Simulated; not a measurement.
The input, for the program:

```yaml
crystal:
  periodic: [false, false, false]
  atoms:
    - {symbol: W, position_ang: [0.000000, 0.000000, 0.000000]}
    - {symbol: C, position_ang: [0.000000, 0.000000, 1.708732]}
basis:
  gaussian: {orbitals: def2-TZVPP}
magnetization: {spin_polarized: true, initial_magnetization: 0}
hamiltonian: {xc: {name: PBE0}}
output: {forces: true, orbitals: {seedname: orbitals}}
```

```sh
$ dft run in.yaml --threads 1 --pin off --events-out ev --progress --plain --max-ram 2816MiB --backend cpu
```

The program prints:

```
580 factors; their error is unknown
mean field evaluation 1: about -2835.4275 eV, gradient 6.5e1 eV
mean field evaluation 2: about -2700.2801 eV, gradient 1.4e2 eV
mean field evaluation 4: about -2853.4543 eV, gradient 1.1e1 eV
mean field evaluation 8: about -2853.9770 eV, gradient 2.2e-2 eV
mean field evaluation 16: about -2853.9881 eV, gradient 1.7e-4 eV
mean field evaluation 32: about -2854.5696 eV, gradient 1.8e0 eV
mean field evaluation 64: about -2850.5460 eV, gradient 1.5e1 eV
mean field -2854.62521088 eV, -104.9055415652 hartree, gradient 2.1e-5 eV, S^2 0.950427; 11 other end points of the search recorded, 0 dependent functions left out
the calculation of the forces begins
reference -2854.62523369 eV, -104.9055424037 hartree; 10, 10 occupied and 77, 77 virtual orbitals, 580 factors
Total energy: -2854.62523369 eV, -104.9055424037 hartree
Atom 0 at     0.000000     0.000000     0.000000 Å, force    -0.000000    -0.000000     0.245175 eV/Å
Atom 1 at     0.000000     0.000000     1.708732 Å, force     0.000000     0.000000    -0.245175 eV/Å
Dipole moment:     0.000000    -0.000000    -0.837269 e Å
```

Forces (eV/Å):
```
W    0.000  0.000  0.245
C    0.000  0.000 -0.245
```

Ran on 1 thread of AMD EPYC 7R13, shared host: 16 s wall, 0.2 GiB peak host memory.
